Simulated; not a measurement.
Input:
A basis named .json is the Basis Set Exchange file of that set.

Input:
```yaml
crystal:
  periodic: [false, false, false]
  atoms:
    - {symbol: O, position_ang: [-1.66114469, 0.13057589, 0.03706797]}
    - {symbol: C, position_ang: [-0.58344504, -0.40829064, -0.06362926]}
    - {symbol: S, position_ang: [1.04936424, 0.08782104, 0.00532698]}
basis:
  gaussian:
    orbitals: cc-pV_Q+d_Z.json
hamiltonian:
  xc: pbe
total_charge: -1
magnetization: {spin_polarized: true, initial_magnetization: 1}
correlation: {method: rpa, electrons: outside_noble_gas}
```

Question: What final total energy does it print?

Answer: -511.23426 Eh (RPA@PBE/cc-pV(Q+d)Z). The basis has 174 functions.
